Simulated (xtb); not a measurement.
xtb was given this input for the 1-propynyl radical, CH3CC. It sets five unpaired electrons (a sextet), a highly excited state, at a fixed geometry that isn't relaxed for it; the ground state is a doublet.
```
$ xtb mol.xyz --gfn 2 --chrg 0 --uhf 5 --json

# file mol.xyz
6

C      0.00175930    -0.00079138     0.33446282
C      0.00804284    -0.00361788     1.52903105
C     -0.00590540     0.00265640    -1.12268107
H      0.03996787     1.03022063    -1.47944750
H      0.85747672    -0.55120368    -1.48748952
H     -0.92082503    -0.46849982    -1.47793980
```

Question: Estimate the partial charges in atom order that GFN2-xTB (xtb) returns for this input.

Answer: C1 -0.07, C2 -0.10, C3 -0.08, H4 0.08, H5 0.08, H6 0.08

Question: Predict the total energy from GFN2-xTB.

Answer: -7.2264 Eh

Question: What dipole moment does GFN2-xTB give?

Answer: 2.33 D
